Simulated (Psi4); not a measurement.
# C4H9Cl (1-chlorobutane): TPSS/6-31G(d) (spherical functions)

Aim: the energy change on altering one bond length of C4H9Cl (1-chlorobutane) at TPSS/6-31G* (spherical functions), from 2 runs. 

The calculation is run with Psi4 1.11.

2 further runs of the same task are left out: 2 set aside as unsound or not needed.

## 1. The system as given

The species is C4H9Cl (14 atoms), meant as a singlet with charge 0. As SMILES, `CCCCCl`. The shape is that of a PBE0-D4/def2-TZVP optimisation. This is one conformer, not always the lowest.

Bond lengths: C1–C2 1.518 Å, C2–C3 1.519 Å, C3–C4 1.510 Å, C4–Cl5 1.790 Å, C1–H6 1.094 Å, C1–H7 1.093 Å, C1–H8 1.092 Å, C2–H9 1.094 Å, C2–H10 1.096 Å, C3–H11 1.095 Å, C3–H12 1.098 Å, C4–H13 1.091 Å, C4–H14 1.089 Å. Some angles: C1–C2–C3 112.5°, C2–C3–C4 114.4°, C3–C4–Cl5 112.2°, C1–C2–H9 109.9°, C1–C2–H10 109.8°, C3–C2–H9 109.1°, C3–C2–H10 109.1°, C2–C1–H6 111.4°, C2–C1–H7 111.1°, C2–C1–H8 111.4°.

## 2. Energy and gradient at TPSS/6-31G(d) (spherical functions)

c4h9cl.py

```python
import psi4

psi4.set_memory(1600000000)
psi4.set_num_threads(1)
psi4.set_output_file('output.dat', False)

mol = psi4.geometry("""
C
C 1 1.518341
C 2 1.518929 1 112.5003
C 3 1.510467 2 114.38025 1 179.34056
Cl 4 1.79001 3 112.24541 2 65.49201
H 1 1.093836 2 111.35415 3 -59.6984
H 1 1.093486 6 107.52629 2 -121.87811
H 1 1.091992 7 107.62386 6 115.76375
H 2 1.093771 1 109.88104 8 58.3006
H 2 1.096401 9 106.27113 3 -117.47746
H 3 1.09505 4 109.15638 5 -58.31224
H 3 1.097816 11 106.45642 4 115.12496
H 4 1.090754 3 111.57618 11 -177.41267
H 4 1.089104 13 108.86357 3 123.59614
symmetry c1
no_reorient
no_com
""")

options = {'basis': '6-31G*', 'puream': True, 'e_convergence': 1e-09, 'd_convergence': 1e-08, 'scf_type': 'pk', 'dft_radial_points': 99, 'dft_spherical_points': 590}
psi4.set_options(options)

e, wfn = psi4.gradient("TPSS", return_wfn=True)
psi4.oeprop(wfn, "QUADRUPOLE", "DIPOLE", "MULLIKEN_CHARGES")
print('gradient / Eh bohr^-1')
print(e.np.round(6))
print(f'energy = {wfn.energy():.10f} Eh')
```

Run with:

```bash
python c4h9cl.py
```

output.dat:

```text
[...]
  Running in c1 symmetry.
[...]
  Nuclear repulsion =  225.422271168254554
[...]
  Multiplicity = 1
[...]
  Nalpha       = 25
  Nbeta        = 25
[...]
    Number of basis functions: 92
[...]
   @RKS iter   1:  -617.63852772908535   -1.21660e-01   9.68660e-03 DIIS/ADIIS
[...]
   @RKS iter  12:  -618.07830388652178   -1.70530e-12   6.99957e-09 DIIS
[...]
  @RKS Final Energy:  -618.07830388652178
   => Energetics <=
    Nuclear Repulsion Energy =            225.4222711682545537
    One-Electron Energy =               -1293.9953542957230184
    Two-Electron Energy =                 503.9516015042007098
    DFT Exchange-Correlation Energy =     -53.4568222632540824
    Empirical Dispersion Energy =           0.0000000000000000
    VV10 Nonlocal Energy =                  0.0000000000000000
    Total Energy =                       -618.0783038865217804
[...]
  -Total Gradient:
     Atom            X                  Y                   Z
    ------   -----------------  -----------------  -----------------
       1       -0.000009121298    -0.000192647777     0.005794807811
       2       -0.000097670120    -0.005746522455    -0.002930300225
       3        0.000222299476     0.005192777830     0.004294653883
       4       -0.008192731725     0.004103734482    -0.002650701145
       5        0.012251444295    -0.005333345823    -0.006574387925
       6       -0.003348903967     0.001883955649     0.001632344641
       7        0.003360745545     0.001904057327     0.001618450267
       8       -0.000039212246    -0.003999271417     0.001564417693
       9        0.003165315524    -0.002028935146    -0.001071001570
      10       -0.003229235873    -0.002080088006    -0.001154512084
      11        0.002854498689     0.002107019000     0.001293992394
      12       -0.003235841490     0.002064267390     0.000986651859
[...]
 Multipole Moments:
 ------------------------------------------------------------------------------------
     Multipole            Electronic (a.u.)      Nuclear  (a.u.)        Total (a.u.)
 ------------------------------------------------------------------------------------
 L = 1.  Multiply by 2.5417464519 to convert [e a0] to [Debye]
 Dipole X            :         -5.7302607            6.3900659            0.6598052
 Dipole Y            :         -0.7277385            0.4718938           -0.2558447
 Dipole Z            :         10.9314285          -11.3749506           -0.4435220
 Magnitude           :                                                    0.8351714
 L = 2.  Multiply by 1.3450342976 to convert [e a0^2] to [Debye ang]
 Quadrupole XX       :       -140.6810349          111.5219084          -29.1591265
 Quadrupole XY       :         -3.8104296            3.2558556           -0.5545740
[...]
```

Standard output:

```text
gradient / Eh bohr^-1
[[-9.0000e-06 -1.9300e-04  5.7950e-03]
 [-9.8000e-05 -5.7470e-03 -2.9300e-03]
 [ 2.2200e-04  5.1930e-03  4.2950e-03]
 [-8.1930e-03  4.1040e-03 -2.6510e-03]
 [ 1.2251e-02 -5.3330e-03 -6.5740e-03]
 [-3.3490e-03  1.8840e-03  1.6320e-03]
 [ 3.3610e-03  1.9040e-03  1.6180e-03]
 [-3.9000e-05 -3.9990e-03  1.5640e-03]
 [ 3.1650e-03 -2.0290e-03 -1.0710e-03]
 [-3.2290e-03 -2.0800e-03 -1.1550e-03]
 [ 2.8540e-03  2.1070e-03  1.2940e-03]
 [-3.2360e-03  2.0640e-03  9.8700e-04]
 [-3.0620e-03 -1.6290e-03 -1.4220e-03]
 [-6.3700e-04  3.7540e-03 -1.3820e-03]]
energy = -618.0783038865 Eh
```

Run time: 56 s. Hardware: 1 thread of AMD EPYC 9R45 (Zen 5), shared host; peak memory 0.99 GiB.

## 3. The distorted shape, same level

job.inp

```
memory 1600 mb

molecule {
  C     -1.399775     1.028971     0.832294
  C     -0.494475     0.677971    -0.335006
  C      0.677825    -0.194029     0.080294
  C      1.598425    -0.582029    -1.052606
  Cl     2.447825     0.830971    -1.749806
  H     -1.939800    -0.138700     1.438100
  H     -0.851675     1.576771     1.603794
  H     -2.236175     1.654571     0.513694
  H     -0.113675     1.592571    -0.798506
  H     -1.071075     0.158271    -1.109306
  H      1.260125     0.306071     0.861294
  H      0.302225    -1.126529     0.521394
  H      1.050225    -1.044129    -1.874606
  H      2.377125    -1.266829    -0.719706
  symmetry c1
}

set {
  puream true
  e_convergence 1e-09
  d_convergence 1e-08
  scf_type pk
  dft_radial_points 99
  dft_spherical_points 590
}

energy_value, wavefunction = gradient('tpss/6-31G*', return_wfn=True)
oeprop(wavefunction, 'QUADRUPOLE', 'MULLIKEN_CHARGES', 'MAYER_INDICES')
```

Run with:

```bash
psi4 -n 1 job.inp job.out
```

job.out:

```text
[...]
  Running in c1 symmetry.
[...]
  Nuclear repulsion =  224.315983995255266
[...]
  Multiplicity = 1
[...]
  Nalpha       = 25
  Nbeta        = 25
[...]
    Number of basis functions: 92
[...]
   @RKS iter   1:  -617.59342654171837   -1.71143e-01   9.70145e-03 ADIIS/DIIS
[...]
   @RKS iter  12:  -618.04399698430348   -2.95586e-12   7.76668e-09 DIIS
[...]
  @RKS Final Energy:  -618.04399698430348
   => Energetics <=
    Nuclear Repulsion Energy =            224.3159839952552659
    One-Electron Energy =               -1291.7273676980330492
    Two-Electron Energy =                 502.7299039605702546
    DFT Exchange-Correlation Energy =     -53.3625172420959544
    Empirical Dispersion Energy =           0.0000000000000000
    VV10 Nonlocal Energy =                  0.0000000000000000
    Total Energy =                       -618.0439969843034760
[...]
  -Total Gradient:
     Atom            X                  Y                   Z
    ------   -----------------  -----------------  -----------------
       1        0.028231072941     0.056132710344    -0.031047917242
       2        0.005354812605     0.004988201666     0.001679659507
       3       -0.001426256859     0.001835905674    -0.006295935673
       4        0.000555202998     0.009310069361     0.000984400372
       5       -0.007503511573    -0.011483683665     0.006261058593
       6       -0.031542449719    -0.069568550882     0.034992134238
       7        0.000097807248     0.003411141869    -0.005876546860
       8        0.005998524476     0.003055892155    -0.001125395749
       9       -0.000634590437    -0.005112794540     0.000429569025
      10        0.002018278617     0.001276554162     0.002682562672
      11       -0.001992054395    -0.001505128911    -0.002792618270
      12        0.001693812040     0.002862450148    -0.001352474955
[...]
 Multipole Moments:
 ------------------------------------------------------------------------------------
     Multipole            Electronic (a.u.)      Nuclear  (a.u.)        Total (a.u.)
 ------------------------------------------------------------------------------------
 L = 1.  Multiply by 2.5417464519 to convert [e a0] to [Debye]
 Dipole X            :         10.2666404          -10.6563369           -0.3896965
 Dipole Y            :          2.1244132           -2.5843382           -0.4599250
 Dipole Z            :         -7.1505410            7.4412043            0.2906632
 Magnitude           :                                                    0.6692380
 L = 2.  Multiply by 1.3450342976 to convert [e a0^2] to [Debye ang]
 Quadrupole XX       :       -447.3271539          415.8619574          -31.4651965
 Quadrupole XY       :         33.5301869          -34.8768971           -1.3467101
[...]
```

Run time: 54 s. Hardware: 1 thread of AMD EPYC 9R45 (Zen 5), shared host; peak memory 0.99 GiB.

## 4. What came out

Level: TPSS/6-31G* (spherical functions).

| quantity | value |
| --- | --- |
| first shape: total energy | -618.07830 Eh |
| first shape: dipole moment | 2.12 D |
| first shape: HOMO energy | -6.83 eV |
| first shape: LUMO energy | 0.41 eV |
| first shape: HOMO–LUMO gap | 7.24 eV |
| first shape: largest force on an atom | 0.766 eV/Å |
| distorted shape: total energy | -618.04400 Eh |
| distorted shape: dipole moment | 1.70 D |
| distorted shape: HOMO energy | -6.86 eV |
| distorted shape: LUMO energy | 0.37 eV |
| distorted shape: HOMO–LUMO gap | 7.23 eV |
| distorted shape: largest force on an atom | 4.320 eV/Å |
| energy change with the C1–H6 bond stretched from 1.094 to 1.422 Å | 0.934 eV |

**Reading.** With the C1–H6 bond stretched from 1.094 to 1.422 Å the energy rises by 0.93 eV (90.1 kJ/mol). The first shape isn't relaxed at this level, so the change isn't measured from a minimum. The largest force (first shape) is 0.77 eV/Å: the shape isn't a stationary point for this species at this level. Mulliken charges (distorted shape) run from -0.41 on C1 to +0.20 on H14.
